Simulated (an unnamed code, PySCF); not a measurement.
Species: C₂H₅BCl (charge 0, doublet). It need not be the lowest isomer of its formula. SMILES: [CH2]B(C)Cl
Geometry from a B3LYP-D3(BJ)/def2-TZVP (unnamed code) optimisation:
```
B
C 1 1.5230
H 2 1.0840 1 122.95
H 2 1.0853 3 115.02 1 -180.00
C 1 1.5619 2 125.12 3 180.00
H 5 1.0910 1 113.26 2 0.00
H 5 1.0946 6 108.33 1 122.96
H 5 1.0946 6 108.33 7 114.07
Cl 1 1.7860 2 116.82 3 0.00
```
Charge 0, spin multiplicity 2.


Wanted: enthalpy of formation at 298 K (from the atomisation energy, B3LYP-D3(BJ)/def2-TZVP harmonic zero-point and thermal terms from the unnamed code, and the atoms' enthalpies of formation in the G2/97 table, which holds older values for B and Si; no spin-orbit terms, and no core term in the frozen-core levels), in kcal/mol. Correlated levels leave the core frozen unless marked. UHF or UKS for open shells. Spin-orbit coupling is left out. Non-relativistic unless marked X2C. The coupled-cluster limit lacks core correlation, which all-electron functionals hold. CBS(X,Y): correlation extrapolated as X^-3; Hartree-Fock from the larger set. The bracket is a focal-point correction in the basis named.

| level | program | enthalpy of formation at 298 K (kcal/mol) |
|---|---|---|
| HF/cc-pV(T+d)Z | unnamed code | 166.5 |
| revPBE/def2-TZVPD | unnamed code | 1.0 |
| TPSSh/def2-TZVPD | PySCF | -14.8 |
| RI-MP2/CBS(cc-pV(T+d)Z,cc-pV(Q+d)Z) | unnamed code | -20.0 |

Task: Estimate the value at RI-MP2/CBS(aug-cc-pV(T+d)Z,aug-cc-pV(Q+d)Z)+[CCSD(T)-MP2]/aug-cc-pV(T+d)Z as computed with the unnamed code.

Result: -8.1 kcal/mol, so RI-MP2/CBS(cc-pV(T+d)Z,cc-pV(Q+d)Z) differs from it by -11.9 kcal/mol.
